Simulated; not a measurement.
**Match the barriers**

Saddle point of C₃H₆S, closed shell (C₃H₆S (C=C(C)S) → C₃H₆S (C=C(C)S); bonds formed: H1–C5; bonds broken: H1–C2), PBE0-D4/def2-TZVP structure:

```json
{"atom": "H1", "x (Å)": "0.9336", "y (Å)": "-0.3688", "z (Å)": "-0.9881"}
{"atom": "C2", "x (Å)": "0.8027", "y (Å)": "0.8079", "z (Å)": "-0.1084"}
{"atom": "C3", "x (Å)": "-0.2565", "y (Å)": "-0.0460", "z (Å)": "0.2664"}
{"atom": "S4", "x (Å)": "-1.4352", "y (Å)": "0.1802", "z (Å)": "1.5139"}
{"atom": "C5", "x (Å)": "-0.1858", "y (Å)": "-1.2056", "z (Å)": "-0.5368"}
{"atom": "H6", "x (Å)": "1.3284", "y (Å)": "1.4366", "z (Å)": "0.6136"}
{"atom": "H7", "x (Å)": "0.6940", "y (Å)": "1.2747", "z (Å)": "-1.0851"}
{"atom": "H8", "x (Å)": "-1.4560", "y (Å)": "1.5239", "z (Å)": "1.5231"}
{"atom": "H9", "x (Å)": "0.6548", "y (Å)": "-1.8648", "z (Å)": "-0.3315"}
{"atom": "H10", "x (Å)": "-1.0801", "y (Å)": "-1.7379", "z (Å)": "-0.8673"}
```

Program: an electronic-structure code. Basis: def2-TZVPP, with def2-QZVPP for the basis limit. Cores are frozen in the correlated methods. Extrapolation: Hartree–Fock as exp(−7.88 √X), correlation as X^−2.97. Four methods, as single points on the PBE0-D4 structures, gave these electronic barriers from the start structure: 298.2, 305.1, 317.3, 401.0 kJ/mol.

Task: The methods were, in alphabetical order, BLYP-D4, HF, MP2, r2SCAN-D4. Which gave which? (A judgement: the text doesn't fix the answer.)

Result: The calculation gives: BLYP-D4 298.2; r2SCAN-D4 305.1; MP2 317.3; HF 401.0 kJ/mol. For comparison, CCSD(T) at an estimated basis limit (MP2 extrapolated from triple and quadruple zeta, plus CCSD(T) − MP2 in triple zeta) gives 325.5 kJ/mol.

The T1 diagnostic stays at or below 0.013. The restricted Hartree–Fock reference is unstable towards an unrestricted one at one or more of these structures.

For scale, one of the runs: CCSD(T)/def2-TZVPP, 219 basis functions (an equivalent command: `dft run in.yaml --threads 4`). The run took 59 s on 4 CPU threads (shared host), with 3.4 GiB of host memory at its peak.
